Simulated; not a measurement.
Fluorite CdF2

These are PBEsol (PAW) values and carry that method's errors.

Settings: plane-wave cutoff 520 eV, 8×8×8 k mesh, scalar-relativistic PAW data made under PBE.

Cell: measured lattice: a = b = c = 5.3880 Å, α = β = γ = 90.00°.

```json
{
 "elastic constant C11": "181 GPa",
 "elastic constant C12": "70.1 GPa",
 "elastic constant C44": "20.0 GPa",
 "Voigt–Reuss–Hill bulk modulus": "107 GPa",
 "polycrystal shear modulus (Hill average)": "30.5 GPa",
 "young_modulus": "83.7 GPa",
 "poisson_ratio": "0.370"
}
```

Note: the cell isn't this level's own, so it is under some stress, which shifts stiffness and frequencies.

Elastic constants are with the ions relaxed.

Computed values are for the static lattice.
